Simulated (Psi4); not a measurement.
# U-r2SCAN/def2-SVPD run of C2H3F (SMILES C[C]F)

What is the energy change on altering one bond length of C2H3F at U-r2SCAN/def2-SVPD? 

The calculation is run with Psi4 1.11.

2 further runs of the same task are left out: 2 set aside as unsound or not needed.

### 1 The structure to begin with

C2H3F has 6 atoms, charge 0, and is taken as a triplet. As SMILES, `C[C]F`. The coordinates come from a GFN2-xTB relaxation.

Bond lengths: C1–C2 1.456 Å, C2–F3 1.336 Å, C1–H4 1.088 Å, C1–H5 1.099 Å, C1–H6 1.099 Å. Angles: C1–C2–F3 124.9°, C2–C1–H4 109.2°, C2–C1–H5 111.5°, C2–C1–H6 111.4°, H4–C1–H5 108.2°, H4–C1–H6 108.3°, H5–C1–H6 108.3°.

### 2 Energy and gradient at U-r2SCAN/def2-SVPD

The input, calc.inp:

```
memory 1.6 GB

molecule {
  0 3
  C     -0.329570     0.235100    -0.209810
  C      0.279200    -0.894820     0.477170
  F      1.542650    -0.935780     0.909790
  H     -1.370740     0.003860    -0.424550
  H      0.177520     0.448790    -1.161080
  H     -0.299060     1.142850     0.408490
  symmetry c1
}

set {
  basis                def2-SVPD
  reference            uks
  puream               true
  e_convergence        1e-09
  d_convergence        1e-08
  scf_type             pk
  dft_radial_points    99
  dft_spherical_points 590
  maxiter              200
}

e_tot, wfn = gradient('r2scan', return_wfn=True)
oeprop(wfn, 'WIBERG_LOWDIN_INDICES', 'DIPOLE', 'LOWDIN_CHARGES')
```

Command:

```sh
psi4 -i calc.inp -o calc.out -n 1
```

calc.out:

```text
[...]
  Running in c1 symmetry.
[...]
  Nuclear repulsion =   64.916227660504276
[...]
  Multiplicity = 3
[...]
  Nalpha       = 13
  Nbeta        = 11
[...]
    Number of basis functions: 87
[...]
   @UKS iter   1:  -177.31357134362506   -2.12333e-01   6.87326e-03 ADIIS/DIIS
[...]
   @UKS iter  13:  -177.50445486158353   -2.18847e-12   3.03531e-09 DIIS
[...]
   @S^2 Observed:                2.007452042E+00
[...]
    Orbital Energies [Eh]
    ---------------------
    Alpha Occupied:
       1A    -24.537837     2A    -10.148496     3A    -10.075584
       4A     -1.188759     5A     -0.742239     6A     -0.585718
       7A     -0.465020     8A     -0.458969     9A     -0.456145
      10A     -0.395031    11A     -0.385404    12A     -0.250790
      13A     -0.173465
    Alpha Virtual:
      14A      0.039095    15A      0.074036    16A      0.106795
      17A      0.114063    18A      0.118805    19A      0.143085
      20A      0.158228    21A      0.165966    22A      0.183525
      23A      0.197084    24A      0.226819    25A      0.267126
[...]
  @UKS Final Energy:  -177.50445486158353
   => Energetics <=
    Nuclear Repulsion Energy =             64.9162276605042763
    One-Electron Energy =                -371.3133590422182806
    Two-Electron Energy =                 151.1414167524434333
    DFT Exchange-Correlation Energy =     -22.2487402323129331
    Empirical Dispersion Energy =           0.0000000000000000
    VV10 Nonlocal Energy =                  0.0000000000000000
    Total Energy =                       -177.5044548615835254
[...]
  -Total Gradient:
     Atom            X                  Y                   Z
    ------   -----------------  -----------------  -----------------
       1       -0.005126500505    -0.003518418903     0.000157438700
       2       -0.004495329069     0.011836989198    -0.006851833115
       3        0.003788579642    -0.002759151285     0.002559113590
       4        0.006580548507     0.001534324545     0.001305689426
       5       -0.001609158867    -0.001940895379     0.005114713520
       6        0.000730279405    -0.005148781343    -0.002329963794
[...]
 Multipole Moments:
 ------------------------------------------------------------------------------------
     Multipole            Electronic (a.u.)      Nuclear  (a.u.)        Total (a.u.)
 ------------------------------------------------------------------------------------
 L = 1.  Multiply by 2.5417464519 to convert [e a0] to [Debye]
 Dipole X            :          3.5252678           -3.9588662           -0.4335984
 Dipole Y            :         -2.9397613            3.3567322            0.4169710
 Dipole Z            :          2.4251557           -2.7458695           -0.3207137
 Magnitude           :                                                    0.6817108
[...]
```

It took 77 s on 1 thread of Intel Xeon Platinum 8375C at 2.90GHz (Ice Lake), shared host; peak memory 0.99 GiB.

### 3 The distorted shape, same level

The input, c2h3f.in:

```
memory 1600 MB

molecule geom {
  0 3
  C     -0.76652961     0.38370511    -0.12684787
  C      0.38387896    -1.75153423     1.17135619
  F      2.77145344    -1.82893741     1.98888950
  H     -2.73405576    -0.05327516    -0.53264765
  H      0.33546418     0.84809019    -2.19412321
  H     -0.70887406     2.09910400     1.04156980
  units au
  symmetry c1
}

set basis def2-SVPD
set reference uks
set puream true
set e_convergence 1e-09
set d_convergence 1e-08
set scf_type pk
set dft_radial_points 99
set dft_spherical_points 590
set maxiter 200

gradient('r2scan')
```

Command:

```sh
psi4 -i c2h3f.in -o c2h3f.out -n 1
```

c2h3f.out:

```text
[...]
  Running in c1 symmetry.
[...]
  Nuclear repulsion =   64.361384659252749
[...]
  Multiplicity = 3
[...]
  Nalpha       = 13
  Nbeta        = 11
[...]
    Number of basis functions: 87
[...]
   @UKS iter   1:  -177.30888123813398   -2.52009e-01   6.67903e-03 DIIS/ADIIS
[...]
   @UKS iter  13:  -177.49435361923994   -7.41807e-12   8.71241e-09 DIIS
[...]
   @S^2 Observed:                2.008801925E+00
[...]
    Orbital Energies [Eh]
    ---------------------
    Alpha Occupied:
       1A    -24.539873     2A    -10.152152     3A    -10.089811
       4A     -1.190673     5A     -0.737298     6A     -0.583846
       7A     -0.464509     8A     -0.459272     9A     -0.453136
      10A     -0.389270    11A     -0.377450    12A     -0.252979
      13A     -0.176112
    Alpha Virtual:
      14A      0.031483    15A      0.060085    16A      0.096381
      17A      0.107085    18A      0.118334    19A      0.140091
      20A      0.155326    21A      0.162863    22A      0.178895
      23A      0.195817    24A      0.222022    25A      0.264184
[...]
  @UKS Final Energy:  -177.49435361923994
   => Energetics <=
    Nuclear Repulsion Energy =             64.3613846592527494
    One-Electron Energy =                -370.2160960550917252
    Two-Electron Energy =                 150.5545124104013155
    DFT Exchange-Correlation Energy =     -22.1941546338022597
    Empirical Dispersion Energy =           0.0000000000000000
    VV10 Nonlocal Energy =                  0.0000000000000000
    Total Energy =                       -177.4943536192399449
[...]
 Multipole Moments:
 ------------------------------------------------------------------------------------
     Multipole            Electronic (a.u.)      Nuclear  (a.u.)        Total (a.u.)
 ------------------------------------------------------------------------------------
 L = 1.  Multiply by 2.5417464519 to convert [e a0] to [Debye]
 Dipole X            :          3.4494903           -3.8906754           -0.4411850
 Dipole Y            :         -2.9956748            3.3854681            0.3897933
 Dipole Z            :          2.6090702           -2.8737922           -0.2647220
 Magnitude           :                                                    0.6454926
[...]
  -Total Gradient:
     Atom            X                  Y                   Z
    ------   -----------------  -----------------  -----------------
       1       -0.033482340525    -0.010048064092     0.046609787895
       2       -0.005163608331     0.006843151497    -0.002290378087
       3        0.005462913849    -0.002484938149     0.002220198920
       4        0.005875488437     0.001364771205     0.003664848263
       5        0.028431430528     0.010145683969    -0.050604306215
       6       -0.001223862877    -0.005811774121     0.000324581222
[...]
```

Wall time 77 s (1 thread of Intel Xeon Platinum 8375C at 2.90GHz (Ice Lake), shared host); peak memory 1 GiB.

### 4 Results

Level: U-r2SCAN/def2-SVPD.

```
                                                         quantity          value
                                        first shape: total energy  -177.50445 Eh
                                       first shape: dipole moment         1.73 D
                  first shape: HOMO energy (highest over α and β)       -4.72 eV
                   first shape: LUMO energy (lowest over α and β)       -2.46 eV
                                                first shape: ⟨S²⟩          2.007
                            first shape: largest force on an atom     0.740 eV/Å
                                    distorted shape: total energy  -177.49435 Eh
                                   distorted shape: dipole moment         1.64 D
              distorted shape: HOMO energy (highest over α and β)       -4.79 eV
               distorted shape: LUMO energy (lowest over α and β)       -2.58 eV
                                            distorted shape: ⟨S²⟩          2.009
                        distorted shape: largest force on an atom     3.030 eV/Å
energy change with the C1–H5 bond stretched from 1.099 to 1.264 Å       0.275 eV
```

With the C1–H5 bond stretched from 1.099 to 1.264 Å the energy rises by 0.27 eV (26.5 kJ/mol). The first shape isn't relaxed at this level, so the change isn't measured from a minimum. The largest force (first shape) is 0.74 eV/Å: the shape isn't a stationary point for this species at this level.
